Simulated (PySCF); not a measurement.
**B2PLYP/6-31G(d) (spherical functions) run of C3H5F3 (SMILES CC(F)C(F)F)**

What is the vertical singlet–triplet gap of C3H5F3 at B2PLYP/6-31G* (spherical functions)? 

The calculation is run with PySCF 2.14.0.

**1. The system as given**

C3H5F3: 11 atoms, total charge 0, spin state singlet. SMILES: `CC(F)C(F)F`. The shape is that of a PBE0-D4/def2-TZVP optimisation. This is one conformer, not always the lowest.

Bond lengths: C1–C2 1.504 Å, C2–F3 1.384 Å, C2–C4 1.517 Å, C4–F5 1.357 Å, C4–F6 1.352 Å, C1–H7 1.090 Å, C1–H8 1.090 Å, C1–H9 1.091 Å, C2–H10 1.096 Å, C4–H11 1.094 Å. Some angles: C1–C2–F3 110.1°, C1–C2–C4 113.7°, F3–C2–C4 106.8°, C2–C4–F5 108.9°, C2–C4–F6 111.1°, F5–C4–F6 107.7°, C1–C2–H10 111.4°, F3–C2–H10 107.4°, C4–C2–H10 107.1°, C2–C1–H7 110.5°.

**2. A single-point energy at B2PLYP/6-31G(d) (spherical functions)**

The input, calc.py:

```python
# CC(F)C(F)F
from pyscf import gto, dft, mp

system = gto.Mole()
system.atom = '''
C   -0.101400   1.165700  -0.532000
C    0.121700  -0.321300  -0.508300
F    1.396400  -0.619200  -0.957800
C   -0.010800  -0.936600   0.872500
F   -1.308100  -0.862000   1.263800
F    0.731600  -0.262000   1.779100
H    0.626300   1.670700   0.103400
H   -0.002000   1.536300  -1.552600
H   -1.105300   1.398100  -0.172400
H   -0.586200  -0.841900  -1.162600
H    0.303300  -1.984900   0.887400
'''
system.basis = '6-31g*'
system.verbose = 3
system.spin = 0
system.charge = 0
system.max_memory = 1860
system.build()

calc0 = dft.RKS(system)
calc0.xc = '0.53*HF + 0.47*B88, 0.73*LYP'
calc0.conv_tol = 1e-10
calc0.grids.level = 4
calc0.kernel()
if not calc0.converged:
    calc0 = calc0.newton().run(calc0.mo_coeff, calc0.mo_occ)

pt = mp.MP2(calc0, frozen=6).run()
etot = calc0.e_tot + 0.27 * pt.e_corr
print('PT2 part  %.8f' % (0.27 * pt.e_corr))
print('E(%s) = %.9f' % ('B2PLYP', etot))
```

Command:

```console
$ OMP_NUM_THREADS=1 python calc.py
```

Log:

```text
converged SCF energy = -416.175549378925
E(RMP2) = -417.249757940671  E_corr = -1.0742085617462
E(SCS-RMP2) = -417.216526164456  E_corr = -1.04097678553104
PT2 part  -0.29003631
E(B2PLYP) = -416.465585691
```

Run time: 20 s. Hardware: 1 thread of Arm Neoverse V2, shared host; peak memory 0.48 GiB.

**3. The triplet, same level**

The input, input.xyz:

```xyz
11

C     -0.101400     1.165700    -0.532000
C      0.121700    -0.321300    -0.508300
F      1.396400    -0.619200    -0.957800
C     -0.010800    -0.936600     0.872500
F     -1.308100    -0.862000     1.263800
F      0.731600    -0.262000     1.779100
H      0.626300     1.670700     0.103400
H     -0.002000     1.536300    -1.552600
H     -1.105300     1.398100    -0.172400
H     -0.586200    -0.841900    -1.162600
H      0.303300    -1.984900     0.887400
```

The input, calc.py:

```python
from pyscf import gto, dft, mp

mol = gto.Mole()
mol.atom = 'input.xyz'
mol.charge = 0
mol.basis = '6-31g*'
mol.spin = 2
mol.max_memory = 1860
mol.verbose = 3
mol.build()

mf = dft.UKS(mol, xc='0.53*HF + 0.47*B88, 0.73*LYP')
mf.grids.level = 4
mf.conv_tol = 1e-10
mf.kernel()
if not mf.converged:
    mf = mf.newton().run(mf.mo_coeff, mf.mo_occ)

pt = mp.MP2(mf, frozen=6).run()
etot = mf.e_tot + 0.27 * pt.e_corr
print('PT2 part  %.8f' % (0.27 * pt.e_corr))
print(f'total energy: {etot:.8f} hartree')
```

Command:

```console
$ OMP_NUM_THREADS=1 python calc.py
```

Log:

```text
WARN: HOMO 0.0763825464678094 >= LUMO -0.334032852823532

WARN: HOMO -0.0425312437266179 >= LUMO -0.233775096634869

WARN: HOMO -0.0269207277998595 >= LUMO -0.226726412592133

WARN: HOMO -0.0241774585873893 >= LUMO -0.212644967688626

WARN: HOMO -0.0300251519621981 >= LUMO -0.205933728435468

WARN: HOMO -0.0298716237921086 >= LUMO -0.202897738038429

WARN: HOMO -0.0311482034787542 >= LUMO -0.202544054348581

WARN: HOMO -0.0319595849167436 >= LUMO -0.202510856862405

WARN: HOMO -0.0319031328450019 >= LUMO -0.202115332358427

WARN: HOMO -0.0321798096437713 >= LUMO -0.202044260378181

WARN: HOMO -0.0324302184846577 >= LUMO -0.202011852430334

WARN: HOMO -0.0324347542092656 >= LUMO -0.201904722136593

WARN: HOMO -0.0326872648956731 >= LUMO -0.201746378817707

WARN: HOMO -0.0327031163842131 >= LUMO -0.201818300306275

WARN: HOMO -0.0327516933746246 >= LUMO -0.201779052060013

WARN: HOMO -0.0327636682313632 >= LUMO -0.201807359640508

WARN: HOMO -0.032759967395573 >= LUMO -0.201814243368721

WARN: HOMO -0.0327641522435758 >= LUMO -0.201813147135969

WARN: HOMO -0.0327660235955061 >= LUMO -0.201816223704086

WARN: HOMO -0.0327658907551616 >= LUMO -0.201815274966124

WARN: HOMO -0.0327672197507507 >= LUMO -0.20181385279494

WARN: HOMO -0.0327680089818152 >= LUMO -0.201813863295027

WARN: HOMO -0.0327680423299954 >= LUMO -0.201813870406892

WARN: HOMO -0.032767914087565 >= LUMO -0.201813867352108

converged SCF energy = -415.805826482162  <S^2> = 2.0081169  2S+1 = 3.0054064
E(UMP2) = -416.9525007026  E_corr = -1.14667422043785
E(SCS-UMP2) = -416.901718429638  E_corr = -1.09589194747558
PT2 part  -0.30960204
total energy: -416.11542852 hartree
```

It took 65 s on 1 thread of Arm Neoverse V2, shared host; peak memory 0.51 GiB.

**4. Summary of results**

At B2PLYP/6-31G* (spherical functions), 6 core orbitals frozen:

| quantity | value |
| --- | --- |
| singlet: total energy | -416.46559 Eh |
| singlet: dipole moment (SCF part) | 1.41 D |
| singlet: HOMO energy (SCF part's orbitals) | -10.78 eV |
| singlet: LUMO energy (SCF part's orbitals) | 4.20 eV |
| singlet: HOMO–LUMO gap (SCF part's orbitals) | 14.98 eV |
| triplet: total energy | -416.11543 Eh |
| triplet: dipole moment (SCF part) | 0.98 D |
| triplet: HOMO energy (SCF part's orbitals) (highest over α and β) | -0.89 eV |
| triplet: ⟨S²⟩ | 2.008 |
| vertical energy of the triplet above the singlet | 9.528 eV |

**Reading.** At this shape the triplet lies 9.53 eV (919 kJ/mol) above the singlet.
